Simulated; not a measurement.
# Molecular dynamics of BH₈NSi

Input:

```yaml
crystal:
  periodic: [false, false, false]
  atoms:
    - { symbol: B, position_ang: [-0.250125, 0.219325, 0.541329] }
    - { symbol: "N", position_ang: [0.364801, -0.305234, 1.896801] }
    - { symbol: H, position_ang: [-0.247259, -0.780477, 2.546738] }
    - { symbol: H, position_ang: [1.307951, -0.670228, 1.883397] }
    - { symbol: H, position_ang: [0.484791, 0.132023, -0.4016] }
    - { symbol: H, position_ang: [-1.415693, -0.021196, 0.39694] }
    - { symbol: Si, position_ang: [-0.395722, 2.46164, 0.625155] }
    - { symbol: H, position_ang: [-0.981746, 2.598072, -0.734564] }
    - { symbol: H, position_ang: [-1.341298, 3.076023, 1.60336] }
    - { symbol: H, position_ang: [0.868509, 3.254451, 0.668844] }
    - { symbol: H, position_ang: [0.146891, 1.008602, 1.620502] }
basis:
  gaussian: { orbitals: "6-31G*" }
hamiltonian:
  xc: b3lyp
  dispersion: d4
md:
  timestep: 0.5
  n_steps: 200
  ensemble: nve
  temperature: 100.0
  initial_velocities: maxwell_boltzmann
  seed: 11049
```

Command:

```bash
$ dft run input.yaml --threads 1 --pin off --max-ram 2048MiB --backend cpu --events-out ev --progress --plain --runs-dir out
```

It starts at the highest image of a converged band. Of that band: Neighbouring images differ by up to 2.1 eV, so the band resolves the path poorly. A vibrational analysis at the climbing image gives one clearly imaginary mode, 1499i cm⁻¹: a first-order saddle point.

Output, in part (step lines, the closing report, with atoms numbered from 0):

```
md step     0: t =     0.00 fs  T =   100.0 K  F+E_penalty+E_count = -10172.97466877 eV  E_kin = 0.116334 eV  conserved = -10172.85833477 eV  (24 SCF iters)
md step     1: t =     0.50 fs  T =    98.8 K  F+E_penalty+E_count = -10172.97319992 eV  E_kin = 0.114916 eV  conserved = -10172.85828427 eV  (25 SCF iters)
md step     2: t =     1.00 fs  T =    95.5 K  F+E_penalty+E_count = -10172.96927601 eV  E_kin = 0.111126 eV  conserved = -10172.85814962 eV  (25 SCF iters)
md step     3: t =     1.50 fs  T =    92.0 K  F+E_penalty+E_count = -10172.96499154 eV  E_kin = 0.107009 eV  conserved = -10172.85798256 eV  (24 SCF iters)
md step     4: t =     2.00 fs  T =    90.3 K  F+E_penalty+E_count = -10172.96293916 eV  E_kin = 0.105090 eV  conserved = -10172.85784934 eV  (24 SCF iters)
md step     5: t =     2.50 fs  T =    92.3 K  F+E_penalty+E_count = -10172.96519621 eV  E_kin = 0.107402 eV  conserved = -10172.85779440 eV  (24 SCF iters)
md step     6: t =     3.00 fs  T =    98.7 K  F+E_penalty+E_count = -10172.97264845 eV  E_kin = 0.114834 eV  conserved = -10172.85781443 eV  (24 SCF iters)
md step     7: t =     3.50 fs  T =   109.3 K  F+E_penalty+E_count = -10172.98503799 eV  E_kin = 0.127175 eV  conserved = -10172.85786279 eV  (24 SCF iters)
[... lines left out ...]
Total energy: -10173.72156198 eV, -373.8773714067 hartree
Atom 0 at    -0.217672     0.532254     0.416648 Å, force    -1.252102    -2.962154     0.175559 eV/Å
Atom 1 at     0.403695    -0.260134     1.990811 Å, force    -1.828528     2.311331    -1.600399 eV/Å
Atom 2 at    -0.004747     0.096642     2.843467 Å, force    -0.843320    -0.097296     0.165380 eV/Å
Atom 3 at     0.295437    -1.224886     1.895244 Å, force    -0.729644    -2.110126     0.013789 eV/Å
Atom 4 at     0.460511     0.148965    -0.477977 Å, force     0.228767    -0.621800     0.004956 eV/Å
Atom 5 at    -1.476372     0.316363     0.326603 Å, force     1.319751    -0.932340     0.165973 eV/Å
Atom 6 at    -0.435679     2.339619     0.571912 Å, force     0.241310     3.600096     2.015329 eV/Å
Atom 7 at    -0.948215     3.195496    -0.534105 Å, force     0.145834    -0.214942    -0.251366 eV/Å
Atom 8 at    -1.412749     2.628724     1.698208 Å, force    -0.040466    -0.045753    -0.188169 eV/Å
Atom 9 at     0.781135     2.980268     1.198404 Å, force     0.095472     0.442225    -0.314755 eV/Å
Atom 10 at     1.351943    -0.127159     2.147980 Å, force     2.662926     0.630759    -0.186296 eV/Å
Dipole moment:     0.441654    -0.871714     0.761198 e Å
```

The steps, from the saved trajectory:

```json
{"time (fs)": "0", "T (K)": "100", "potential energy less start (eV)": "0.000", "conserved less start (meV/atom)": "0.00"}
{"time (fs)": "3", "T (K)": "99", "potential energy less start (eV)": "0.002", "conserved less start (meV/atom)": "0.05"}
{"time (fs)": "6", "T (K)": "229", "potential energy less start (eV)": "-0.149", "conserved less start (meV/atom)": "0.08"}
{"time (fs)": "9", "T (K)": "573", "potential energy less start (eV)": "-0.551", "conserved less start (meV/atom)": "-0.13"}
{"time (fs)": "12", "T (K)": "1011", "potential energy less start (eV)": "-1.064", "conserved less start (meV/atom)": "-0.36"}
{"time (fs)": "15", "T (K)": "970", "potential energy less start (eV)": "-1.012", "conserved less start (meV/atom)": "0.03"}
{"time (fs)": "18", "T (K)": "1237", "potential energy less start (eV)": "-1.325", "conserved less start (meV/atom)": "-0.24"}
{"time (fs)": "21", "T (K)": "1026", "potential energy less start (eV)": "-1.075", "conserved less start (meV/atom)": "0.21"}
{"time (fs)": "24", "T (K)": "918", "potential energy less start (eV)": "-0.954", "conserved less start (meV/atom)": "-0.14"}
{"time (fs)": "27", "T (K)": "785", "potential energy less start (eV)": "-0.796", "conserved less start (meV/atom)": "-0.01"}
{"time (fs)": "30", "T (K)": "709", "potential energy less start (eV)": "-0.708", "conserved less start (meV/atom)": "0.01"}
{"time (fs)": "33", "T (K)": "559", "potential energy less start (eV)": "-0.537", "conserved less start (meV/atom)": "-0.28"}
{"time (fs)": "36", "T (K)": "231", "potential energy less start (eV)": "-0.151", "conserved less start (meV/atom)": "0.14"}
{"time (fs)": "39", "T (K)": "504", "potential energy less start (eV)": "-0.472", "conserved less start (meV/atom)": "-0.16"}
{"time (fs)": "42", "T (K)": "840", "potential energy less start (eV)": "-0.866", "conserved less start (meV/atom)": "-0.47"}
{"time (fs)": "45", "T (K)": "599", "potential energy less start (eV)": "-0.579", "conserved less start (meV/atom)": "0.12"}
{"time (fs)": "48", "T (K)": "890", "potential energy less start (eV)": "-0.923", "conserved less start (meV/atom)": "-0.33"}
{"time (fs)": "51", "T (K)": "1152", "potential energy less start (eV)": "-1.228", "conserved less start (meV/atom)": "-0.41"}
{"time (fs)": "54", "T (K)": "889", "potential energy less start (eV)": "-0.917", "conserved less start (meV/atom)": "0.05"}
{"time (fs)": "57", "T (K)": "910", "potential energy less start (eV)": "-0.944", "conserved less start (meV/atom)": "-0.15"}
{"time (fs)": "60", "T (K)": "912", "potential energy less start (eV)": "-0.944", "conserved less start (meV/atom)": "0.05"}
{"time (fs)": "63", "T (K)": "755", "potential energy less start (eV)": "-0.763", "conserved less start (meV/atom)": "-0.08"}
{"time (fs)": "66", "T (K)": "511", "potential energy less start (eV)": "-0.477", "conserved less start (meV/atom)": "0.02"}
{"time (fs)": "69", "T (K)": "660", "potential energy less start (eV)": "-0.650", "conserved less start (meV/atom)": "0.14"}
{"time (fs)": "72", "T (K)": "956", "potential energy less start (eV)": "-0.999", "conserved less start (meV/atom)": "-0.31"}
{"time (fs)": "75", "T (K)": "649", "potential energy less start (eV)": "-0.638", "conserved less start (meV/atom)": "0.05"}
{"time (fs)": "78", "T (K)": "746", "potential energy less start (eV)": "-0.754", "conserved less start (meV/atom)": "-0.23"}
{"time (fs)": "81", "T (K)": "976", "potential energy less start (eV)": "-1.023", "conserved less start (meV/atom)": "-0.34"}
{"time (fs)": "84", "T (K)": "902", "potential energy less start (eV)": "-0.933", "conserved less start (meV/atom)": "0.02"}
{"time (fs)": "87", "T (K)": "1042", "potential energy less start (eV)": "-1.099", "conserved less start (meV/atom)": "-0.24"}
{"time (fs)": "90", "T (K)": "1157", "potential energy less start (eV)": "-1.231", "conserved less start (meV/atom)": "-0.11"}
{"time (fs)": "93", "T (K)": "1002", "potential energy less start (eV)": "-1.050", "conserved less start (meV/atom)": "-0.09"}
{"time (fs)": "96", "T (K)": "741", "potential energy less start (eV)": "-0.747", "conserved less start (meV/atom)": "-0.11"}
{"time (fs)": "99", "T (K)": "637", "potential energy less start (eV)": "-0.623", "conserved less start (meV/atom)": "0.15"}
```

The run went to its last step. The conserved energy stayed within 0.47 meV per atom of its start (net change -0.14 meV per atom), so the integration is sound. The kinetic energy rose, since the run started high on the potential surface and went downhill. A run of 0.1 ps of so small a system gives no equilibrium averages. The orbitals stay closed-shell, which can raise the energy where a bond breaks towards radicals; this wasn't checked here.

Between its relaxed ends the band would form B1–Si7, N2–H11 and break Si7–H11. These pairs go: B1–Si7 2.25 → 1.83 Å, N2–H11 1.36 → 0.97 Å, Si7–H11 1.84 → 3.43 Å. In the last frame they stand as after the step (other bonds may differ from the relaxed reactants and products). Also parted: B1–H11 1.39 → 2.43 Å. It ends as one piece, BH8NSi. Pairs count as bonded within 1.25 times the sum of covalent radii (0.12 Å more for H–H).

Last frame:

```xyz
11
Properties=species:S:1:pos:R:3
B -0.218 0.532 0.417
N 0.404 -0.260 1.991
H -0.005 0.097 2.844
H 0.295 -1.225 1.895
H 0.461 0.149 -0.478
H -1.476 0.316 0.327
Si -0.436 2.340 0.572
H -0.948 3.196 -0.534
H -1.413 2.629 1.698
H 0.781 2.980 1.198
H 1.352 -0.127 2.148
```

Time of the run: 8.3 min on 1 thread of Arm Neoverse V1, with other jobs on the host, peak memory 0.12 GiB.
